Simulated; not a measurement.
Stretching the C1–O2 bond in CH2O (SMILES C=O) (multiplicity 1 held, fragments rigid). Energies count from the point at 1.199 Å.
Geometry at that point (charge 0, multiplicity 1):
```csv
atom,x (Å),y (Å),z (Å)
C,-0.5167,0.0983,0.0005
O,0.6610,-0.1258,-0.0006
H,-1.2694,-0.7141,0.0007
H,-0.9186,1.1303,0.0013
```

Signs of static correlation in cc-pVTZ, from runs.

| R (Å) | T1 of restricted CCSD | ⟨S²⟩ of UHF | largest double amplitude of restricted CCSD |
|---|---|---|---|
| 0.959 | 0.009 | 0.000 | 0.054 |
| 1.079 | 0.012 | 0.000 | 0.080 |
| 1.199 | 0.015 | 0.000 | 0.108 |
| 1.319 | 0.021 | 0.369 | 0.136 |
| 1.439 | 0.030 | 0.669 | (withheld) |
| 1.618 | 0.062 | 0.930 | 0.204 |
| 1.798 | 0.138 | (withheld) | 0.232 |
| 2.098 | 0.213 | 1.766 | 0.255 |
| 2.398 | 0.169 | 1.929 | 0.460 |
| 2.757 | 0.066 | 1.993 | 0.319 |
| 3.237 | 0.014 | 2.015 | 0.224 |
| 3.836 | 0.007 | 2.020 | 0.240 |

Problem. What belongs in the gaps?

Solution. 
- 1.439, largest double amplitude of restricted CCSD: 0.165
- 1.798, ⟨S²⟩ of UHF: 1.301

Doubts at one or more of the structures used: a restricted determinant that unrestricted orbitals would lower (R-CCSD(T)/cc-pVTZ); T1 above 0.05 (R-CCSD(T)/cc-pVTZ, U-CCSD(T)/cc-pVTZ); a spin-contaminated determinant (U-CCSD(T)/cc-pVTZ); the program's own flag: large difference (U-CCSD(T)/cc-pVTZ).
